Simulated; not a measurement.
Start from `FC1C=N1` and change one atom or group to get `C1=NC1`.

PBE0-D4/def2-TZVP geometries, multiplicity 1.

```tsv
property	`FC1C=N1`
LUMO energy (PBE0/def2-TZVPP) / eV	-1.10
HOMO energy (PBE0/def2-TZVPP) / eV	-8.21
size of the dipole moment (PBE/def2-TZVPP) / D	2.46
zero-point energy (PBE0-D4/def2-TZVP) / kJ/mol	100.0
HOMO energy (ωB97M-V/def2-TZVPP) / eV	-10.55
HOMO–LUMO gap (B3LYP/def2-TZVPP) / eV	6.59
```

Task: What does the change do to each property? (An estimate is asked.)

Result: Computed: 
```csv
property,`C1=NC1`,shift
LUMO energy (PBE0/def2-TZVPP) / eV,-0.54,0.56
HOMO energy (PBE0/def2-TZVPP) / eV,-7.98,0.23
size of the dipole moment (PBE/def2-TZVPP) / D,2.05,-0.41
zero-point energy (PBE0-D4/def2-TZVP) / kJ/mol,118.9,18.9
HOMO energy (ωB97M-V/def2-TZVPP) / eV,-10.31,0.24
HOMO–LUMO gap (B3LYP/def2-TZVPP) / eV,6.92,0.33
```

With PBE0 the HOMO rises by 0.23 eV and the LUMO rises by 0.56 eV, so the gap widens by about 0.33 eV. PBE moves the HOMO by 0.11 eV and ωB97M-V by 0.24 eV. Dipoles are sizes alone; their direction can turn.

B3LYP here is the variant with VWN-RPA as its local correlation; programs differ in this.

Positive LUMOs are unbound, so they and the gaps depend on the basis.

Wall-clock times of runs on species here (6 atoms): PBE0-D4/def2-TZVPP single point (2 runs), 1.1 to 1.4 s each; B97M-V/def2-TZVPP single point (2 runs), 3.7 to 4.7 s each; PBE0-D4/def2-TZVP relaxation (2 runs), 7 to 13 s each; PBE0-D4/def2-TZVP vibrational analysis (2 runs), 30 to 44 s each. They ran on 2 threads of Arm Neoverse V1. The hosts were shared with other jobs. The program was a development build.
